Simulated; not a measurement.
Program: an electronic-structure code.

The input (input.yaml):

```yaml
crystal:
  periodic: [false, false, false]
  atoms:
    - { symbol: Si, position_ang: [-0.828986, 0.374753, -0.781802] }
    - { symbol: C, position_ang: [0.185148, -0.376511, 0.339549] }
    - { symbol: S, position_ang: [1.026362, -0.452103, 1.786255] }
    - { symbol: H, position_ang: [-1.542336, -0.418187, -1.809572] }
    - { symbol: H, position_ang: [-1.054523, 1.842628, -0.888632] }
    - { symbol: H, position_ang: [2.214343, -0.97057, 1.354201] }
magnetization:
  spin_polarized: true
  initial_magnetization: 1
basis:
  gaussian: { orbitals: def2-SVP }
hamiltonian:
  xc: b3lyp
  dispersion: d4
neb:
  order_check: false
  images: 2
  f_tol: 0.05
  max_iterations: 8
  climbing: true
  final_atoms:
    - { symbol: Si, position: [-0.81165896, 0.38113542, -0.79801336] }
    - { symbol: C, position: [0.42562041, -0.30254186, 0.12415597] }
    - { symbol: S, position: [1.78162922, -0.24842948, 1.1063727] }
    - { symbol: H, position: [-1.52056661, -0.41727092, -1.82460948] }
    - { symbol: H, position: [-1.32231878, 1.77185967, -0.65199594] }
    - { symbol: H, position: [1.44730271, -1.18474283, 2.04408911] }
  initial_path: idpp
```

Command:

```bash
$ dft run input.yaml --threads 1 --pin off --max-ram 2048MiB --backend cpu --events-out ev --progress --plain --runs-dir out
```

Task: What does the program answer?

Result: The program refused the input.

```
Error: 6 input errors — fix all and re-run
  1. invalid value for `neb.final_atoms`: atom 0 takes position alone, and under basis.gaussian position_ang alone
  2. invalid value for `neb.final_atoms`: atom 1 takes position alone, and under basis.gaussian position_ang alone
  3. invalid value for `neb.final_atoms`: atom 2 takes position alone, and under basis.gaussian position_ang alone
  4. invalid value for `neb.final_atoms`: atom 3 takes position alone, and under basis.gaussian position_ang alone
  5. invalid value for `neb.final_atoms`: atom 4 takes position alone, and under basis.gaussian position_ang alone
  6. invalid value for `neb.final_atoms`: atom 5 takes position alone, and under basis.gaussian position_ang alone
```

Timing: the B3LYP-D4/def2-SVP path search behind this (6 atoms in its input) lasted 0.03 s of wall time on one thread of Arm Neoverse V1. The host was shared, so the time is rough. The program was a development build.
